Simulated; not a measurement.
Relaxation of C3H5N2O (11 atoms, charge -1, multiplicity 1), to a largest force component of 0.02 eV/Å in at most 40 steps.

Method: RHF/STO-3G.

```xyz
11
Properties=species:S:1:pos:R:3:forces:R:3
O 0.215 0.348 -2.885 0.76 -3.40 3.47
H -0.238 1.188 -3.035 -1.50 2.71 -0.41
C -1.190 -0.485 0.600 -0.12 0.25 -1.66
C -0.247 -0.087 -0.310 -1.28 -0.44 -0.28
N 0.872 0.108 0.456 0.19 0.19 -0.87
C 0.567 -0.172 1.748 0.39 -0.20 2.08
N -0.681 -0.535 1.873 -0.17 -0.34 2.06
H -2.221 -0.743 0.434 -0.03 0.01 -0.18
H -0.112 0.079 -1.517 0.76 0.94 -4.17
H 1.759 0.399 0.079 0.75 0.22 -0.15
H 1.276 -0.100 2.555 0.24 0.06 0.09
```

Problem. Where does it end, and by what steps?

Solution. It converged. The force dipped under the threshold on the way, but the program's further checks kept it going. Limits of this set-up: minimal basis, an anion without diffuse functions, the dipole of an ion depends on the origin. After 30 steps the energy has fallen by 1.570 eV; H2 moved furthest, 0.80 Å. Parted: C4–H9. Joined: O1–H9.

```json
{"step": "0", "energy less start (eV)": "0.0000", "largest force component (eV/Å)": "4.165", "accepted": "yes"}
{"step": "2", "energy less start (eV)": "-1.3127", "largest force component (eV/Å)": "2.016", "accepted": "yes"}
{"step": "4", "energy less start (eV)": "-1.5021", "largest force component (eV/Å)": "1.470", "accepted": "yes"}
{"step": "6", "energy less start (eV)": "-1.5561", "largest force component (eV/Å)": "0.424", "accepted": "yes"}
{"step": "8", "energy less start (eV)": "-1.5662", "largest force component (eV/Å)": "0.093", "accepted": "yes"}
{"step": "10", "energy less start (eV)": "-1.5674", "largest force component (eV/Å)": "0.234", "accepted": "yes"}
{"step": "12", "energy less start (eV)": "-1.5684", "largest force component (eV/Å)": "0.028", "accepted": "yes"}
{"step": "14", "energy less start (eV)": "-1.5678", "largest force component (eV/Å)": "0.189", "accepted": "no"}
{"step": "16", "energy less start (eV)": "-1.5684", "largest force component (eV/Å)": "0.237", "accepted": "no"}
{"step": "18", "energy less start (eV)": "-1.5688", "largest force component (eV/Å)": "0.192", "accepted": "no"}
{"step": "20", "energy less start (eV)": "-1.5689", "largest force component (eV/Å)": "0.009", "accepted": "yes"}
{"step": "22", "energy less start (eV)": "-1.5691", "largest force component (eV/Å)": "0.121", "accepted": "yes"}
{"step": "24", "energy less start (eV)": "-1.5695", "largest force component (eV/Å)": "0.005", "accepted": "yes"}
{"step": "26", "energy less start (eV)": "-1.5693", "largest force component (eV/Å)": "0.201", "accepted": "no"}
{"step": "28", "energy less start (eV)": "-1.5694", "largest force component (eV/Å)": "0.192", "accepted": "no"}
{"step": "30", "energy less start (eV)": "-1.5696", "largest force component (eV/Å)": "0.006", "accepted": "yes"}
```

```xyz
11
Properties=species:S:1:pos:R:3
O 0.137 0.563 -2.956
H -0.829 0.661 -3.160
C -1.108 -0.368 0.547
C -0.098 0.003 -0.308
N 0.976 0.070 0.608
C 0.549 -0.253 1.899
N -0.730 -0.530 1.906
H -2.140 -0.545 0.291
H 0.083 0.342 -1.956
H 1.940 0.318 0.381
H 1.218 -0.262 2.749
```

Whether the end is a true minimum wasn't checked by a vibrational analysis.

Time of the run: 29 s on 1 CPU thread of a shared host.
